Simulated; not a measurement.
Input file:

```yaml
crystal:
  periodic: [false, false, false]
  atoms:
    - {symbol: Si, position_ang: [-0.001947, -0.003664, -0.042421]}
    - {symbol: H, position_ang: [1.413312, 0.010989, 0.410433]}
    - {symbol: H, position_ang: [-0.723093, 1.216416, 0.404345]}
    - {symbol: H, position_ang: [-0.635977, -1.125300, 0.367264]}
basis:
  gaussian: {orbitals: STO-3G}
magnetization: {spin_polarized: true, initial_magnetization: 1}
correlation: {method: mp2, electrons: all}
output: {forces: true}
```

```sh
$ dft run in.yaml --threads 1 --pin off --events-out ev --progress --plain --max-ram 2393MiB
```

The program prints:

```
128 factors; integrals over basis functions are off by at most 2.7e-5 eV
mean field evaluation 1: about -7816.7062 eV, gradient 4.4e0 eV
mean field evaluation 2: about -7816.7112 eV, gradient 4.4e0 eV
mean field evaluation 4: about -7816.9988 eV, gradient 5.1e-1 eV
mean field evaluation 8: about -7817.0063 eV, gradient 3.9e-3 eV
mean field -7817.00633390 eV, -287.2696842137 hartree, gradient 8.3e-6 eV, S^2 0.752718; 0 other end points of the search recorded, 0 dependent functions left out
reference -7817.00633390 eV, -287.2696842137 hartree; 9, 8 occupied and 3, 4 virtual orbitals, 128 factors
second order -0.98085246 eV of doubles, -0.00000000 eV of singles
the calculation of the forces begins
Total energy: -7817.98718636 eV, -287.3057298767 hartree
Atom 0 at    -0.001947    -0.003664    -0.042421 Å, force     1.871821     3.312790    -0.926434 eV/Å
Atom 1 at     1.413312     0.010989     0.410433 Å, force    -1.220232    -0.003305    -0.106199 eV/Å
Atom 2 at    -0.723093     1.216416     0.404345 Å, force     0.628526    -1.046433    -0.100931 eV/Å
Atom 3 at    -0.635977    -1.125300     0.367264 Å, force    -1.280116    -2.263052     1.133563 eV/Å
Dipole moment:    -0.008700    -0.016024    -0.119811 e Å
```

Forces (eV/Å):
```
Si   1.872  3.313 -0.926
H   -1.220 -0.003 -0.106
H    0.629 -1.046 -0.101
H   -1.280 -2.263  1.134
```

Ran on 1 thread of Arm Neoverse V1, shared host: 0.09 s wall, 0.15 GiB peak host memory.
